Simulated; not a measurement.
# A barrier at the coupled-cluster level

Start structure (C2H5FOS, closed shell), relaxed at PBE0-D4/def2-TZVP:

H1  (0.641, 0.071, 1.439)
C2  (0.717, -0.602, 0.585)
C3  (-0.357, -0.272, -0.404)
S4  (-1.000, -1.671, -1.263)
O5  (-0.746, 0.853, -0.625)
H6  (-0.110, 2.041, 0.332)
F7  (0.319, 2.595, 0.967)
H8  (0.678, -1.643, 0.904)
H9  (1.683, -0.421, 0.105)
H10  (-1.827, -0.950, -2.039)
(Å)

The step: C₂H₄OS ([CH3][C]([O])[SH]) + HF → C₂H₄OS (C=C(O)S) + HF; bonds formed: H1–F7, O5–H6; bonds broken: H1–C2, H6–F7. Basis: def2-TZVPP and def2-QZVPP; cores frozen in the correlated methods. Extrapolation: Hartree–Fock as exp(−7.88 √X), correlation as X^−2.97. Energies below are by CCSD(T) at an estimated basis limit (MP2 extrapolated from triple and quadruple zeta, plus CCSD(T) − MP2 in triple zeta).

Q: What are the electronic barrier and the energy of the step, from the start structure to the end structure? (To be estimated.)

A: Computed: Barrier 176.2 kJ/mol; step energy 98.3 kJ/mol (uphill); reverse barrier, their difference, 77.9 kJ/mol. Barrier and step energy count from the start structure, the reverse barrier from the end structure.

The saddle point: One imaginary mode of 1383i cm⁻¹.
```csv
pair,start (Å),saddle (Å),end (Å)
H1–F7,2.59,1.20,0.94
O5–H6,1.65,1.06,0.97
H1–C2,1.09,1.36,2.03
H6–F7,0.95,1.40,2.22
```

Zero-point energy (harmonic, PBE0-D4): ZPE is 181.1 kJ/mol at the start and 170.6 kJ/mol at the saddle, so the barrier goes from 176.2 to 165.7 kJ/mol.

The T1 diagnostic stays at or below 0.017.

Labels in which every atom is bracketed show which atoms are joined, not bond orders.

For scale, one of the runs: CCSD(T)/def2-TZVPP, 236 basis functions, launched by `dft run in.yaml --threads 4 --pin off --events-out ev --progress --plain --max-ram 9574MiB`. Time: 85 s of wall clock on 4 CPU threads of a Oxide Virtual Turin-like; the host was shared. Peak host memory: 4.6 GiB.
